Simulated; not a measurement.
Input for the program: U-CCSD(T)/cc-pV(T+d)Z on ClO, 2S+1 = 2, a point of a bond scan (R = 3.159 Å). Files ending in .json are basis or fitting sets from the Basis Set Exchange.

Input:
```yaml
crystal:
  periodic: [false, false, false]
  atoms:
    - {symbol: Cl, position_ang: [-0.00000000, -0.00000000, -0.50551674]}
    - {symbol: O, position_ang: [0.00000000, 0.00000000, 2.65396290]}
basis:
  gaussian:
    orbitals: cc-pV_T+d_Z.json
magnetization: {spin_polarized: true, initial_magnetization: 1}
correlation: {method: ccsd_t, electrons: outside_noble_gas}
scf: {omitted_lower_state_checks: [cluster_reference]}
```

It printed:

```
Functional definition: HF
[...]
these checks for a lower state are left out or cut short: cluster_reference
integrals: 0.06 GiB planned
413 factors; integrals over basis functions are off by at most 1.1e-3 eV
mean field: 0.11 GiB planned
mean field evaluation 1: about -14531.6618 eV, gradient 1.6e1 eV
mean field evaluation 2: about -14531.6624 eV, gradient 1.6e1 eV
mean field evaluation 4: about -14535.3741 eV, gradient 9.0e0 eV
mean field evaluation 8: about -14538.9555 eV, gradient 3.3e-1 eV
mean field evaluation 16: about -14538.9561 eV, gradient 7.8e-1 eV
mean field evaluation 32: about -14538.9732 eV, gradient 1.4e-3 eV
mean field evaluation 64: about -14538.9374 eV, gradient 2.6e-4 eV
mean field evaluation 96: about -14538.9729 eV, gradient 4.5e-3 eV
mean field evaluation 128: about -14537.9456 eV, gradient 7.7e-1 eV
mean field evaluation 160: about -14537.9633 eV, gradient 6.1e-3 eV
mean field evaluation 192: about -14538.9709 eV, gradient 3.5e-1 eV
mean field evaluation 224: about -14538.9685 eV, gradient 5.3e-2 eV
mean field evaluation 256: about -14538.9546 eV, gradient 2.2e-3 eV
mean field evaluation 288: about -14538.8928 eV, gradient 6.8e-1 eV
mean field evaluation 320: about -14538.9209 eV, gradient 1.9e-1 eV
mean field evaluation 352: about -14538.6498 eV, gradient 7.5e0 eV
mean field evaluation 384: about -14538.9470 eV, gradient 4.3e-1 eV
mean field evaluation 416: about -14538.9374 eV, gradient 1.9e-5 eV
mean field -14538.97317852 eV, -534.2974094407 hartree, gradient 2.8e-10 eV, S^2 1.766879; 24 other end points of the search recorded, 0 dependent functions left out
6 core orbitals not correlated
reference -14538.97317852 eV, -534.2974094407 hartree; 7, 6 occupied and 56, 57 virtual orbitals, 413 factors
second order -8.23250311 eV of doubles, -0.00000000 eV of singles
coupled cluster: 0.18 GiB planned
cycle   1  -9.06849056 eV  change   -8.4e-1 eV  update   4.8e-2
cycle   2  -9.30051547 eV  change   -2.3e-1 eV  update   1.6e-2
cycle   3  -9.31404658 eV  change   -1.4e-2 eV  update   5.1e-3
cycle   4  -9.31416171 eV  change   -1.2e-4 eV  update   2.1e-3
cycle   5  -9.31440675 eV  change   -2.5e-4 eV  update   1.3e-3
cycle   6  -9.31481876 eV  change   -4.1e-4 eV  update   5.5e-4
cycle   7  -9.31490247 eV  change   -8.4e-5 eV  update   2.8e-4
cycle   8  -9.31489209 eV  change    1.0e-5 eV  update   1.8e-4
cycle   9  -9.31485389 eV  change    3.8e-5 eV  update   1.3e-4
cycle  10  -9.31486378 eV  change   -9.9e-6 eV  update   8.3e-5
cycle  11  -9.31490248 eV  change   -3.9e-5 eV  update   5.1e-5
cycle  12  -9.31489136 eV  change    1.1e-5 eV  update   2.8e-5
cycle  13  -9.31488306 eV  change    8.3e-6 eV  update   2.0e-5
cycle  14  -9.31487349 eV  change    9.6e-6 eV  update   1.5e-5
coupled cluster: 0.18 GiB planned
perturbative correction -0.24091016 eV, -0.0088532850 hartree
Total energy: -14548.52896217 eV, -534.6485780125 hartree
Checks for a lower state left out: cluster_reference
```

The run converged. Its determinant has ⟨S²⟩ = 1.77, a mixture of spin states.

Cost: very roughly 17 core-seconds.
